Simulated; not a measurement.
Input (RPA@PBE/cc-pVTZ):

Input:
```yaml
crystal:
  periodic: [false, false, false]
  atoms:
    - {symbol: C, position_ang: [0.00780358, 0.53696486, -0.00372461]}
    - {symbol: C, position_ang: [0.00985896, -0.18844531, 1.29236932]}
    - {symbol: C, position_ang: [0.01042448, -0.20636333, -1.28962507]}
    - {symbol: H, position_ang: [-0.19667664, 1.60001769, -0.01114656]}
    - {symbol: H, position_ang: [0.17924347, 0.48020137, 2.13732987]}
    - {symbol: H, position_ang: [0.18018110, 0.45049265, -2.14370979]}
    - {symbol: H, position_ang: [-0.94627277, -0.70455808, 1.47473043]}
    - {symbol: H, position_ang: [0.78002945, -0.96799317, 1.31426117]}
    - {symbol: H, position_ang: [0.78060211, -0.98613760, -1.30035846]}
    - {symbol: H, position_ang: [-0.94562886, -0.72496020, -1.46522451]}
basis:
  gaussian:
    orbitals: cc-pVTZ
hamiltonian:
  xc: pbe
magnetization: {spin_polarized: true, initial_magnetization: 1}
correlation: {method: rpa, electrons: outside_noble_gas}
```

End of the output:

```
integrals: 0.30 GiB planned
1046 factors; integrals over basis functions are off by at most 1.1e-3 eV
mean field: 0.84 GiB planned
mean field evaluation 1: about -3207.9856 eV, gradient 5.1e1 eV
mean field evaluation 2: about -3207.9763 eV, gradient 5.1e1 eV
mean field evaluation 4: about -3219.9281 eV, gradient 7.2e0 eV
mean field evaluation 8: about -3220.1946 eV, gradient 1.6e-1 eV
mean field evaluation 16: about -3220.1948 eV, gradient 3.7e-5 eV
mean field -3220.19475225 eV, -118.3399744187 hartree, gradient 1.4e-6 eV, S^2 0.753663; 0 other end points of the search recorded, 0 dependent functions left out
3 core orbitals not correlated
reference -3201.42611370 eV, -117.6502396739 hartree; 10, 9 occupied and 175, 176 virtual orbitals, 1046 factors
Total energy: -3225.52445150 eV, -118.5358372536 hartree
```
